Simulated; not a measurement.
System: C$_{2}$H$_{3}$F, charge 0, singlet. C2H3F (fluoroethene, SMILES C=CF).
B3LYP-D3(BJ)/def2-TZVP minimum from the program:
```xyz
6

C      0.0048     0.4339    -0.0020
C      1.1838    -0.1536     0.0049
F     -1.1460    -0.2672    -0.0028
H     -0.1758     1.5010    -0.0077
H      1.2800    -1.2303     0.0104
H      2.0778     0.4520     0.0052
```
Charge 0, spin multiplicity 1.

Property: enthalpy of formation at 298 K (by atomisation, with harmonic B3LYP-D3(BJ) thermal terms and the atoms' measured values of the G2/97 table; no spin-orbit terms), in kJ/mol. UHF or UKS for unpaired electrons; spin-orbit terms are left out. CBS(X,Y): correlation extrapolated as X^-3, Hartree-Fock from the larger set (Q,5: extrapolated as (X+1)exp(-9√X)). A bracket is a step between two methods taken in the basis named. Functionals run without relativity, which enters their misses. Double hybrids freeze cores in their MP2 part. '+ core + X2C': CCSD(T) terms for core correlation (cc-pwCVTZ) and scalar relativity (cc-pVTZ-DK). Where a partner has so few electrons that a lower coupled-cluster level is exact, that level stands in.

Measured: -34.1 kcal/mol, -142.5 kJ/mol (Active Thermochemical Tables 1.112 (ions: stationary electron), as tabulated in the package chemicals); atomic spin-orbit terms, which the calculations lack, would raise the computed values.

### Question
What does PBE/def2-TZVPD give here, and how do the other levels compare?

### Answer
PBE gives -210.7 kJ/mol, 68.2 kJ/mol below it. Errors of the others: B3LYP/def2-TZVPD 7.3; PBE0/def2-TZVPD -7.0; wB97M-V/def2-TZVPD -2.6; B2PLYP/def2-TZVPD 23.5; CCSD(T)/CBS(cc-pVQZ,cc-pV5Z) + core + X2C -1.1; CCSD(T)/CBS(cc-pVQZ,cc-pV5Z) + [CCSDT(Q) - CCSD(T)]/cc-pVDZ + core + X2C -3.6 kJ/mol. Nearer than PBE: B3LYP/def2-TZVPD, PBE0/def2-TZVPD, wB97M-V/def2-TZVPD, B2PLYP/def2-TZVPD, CCSD(T)/CBS(cc-pVQZ,cc-pV5Z) + core + X2C, CCSD(T)/CBS(cc-pVQZ,cc-pV5Z) + [CCSDT(Q) - CCSD(T)]/cc-pVDZ + core + X2C.
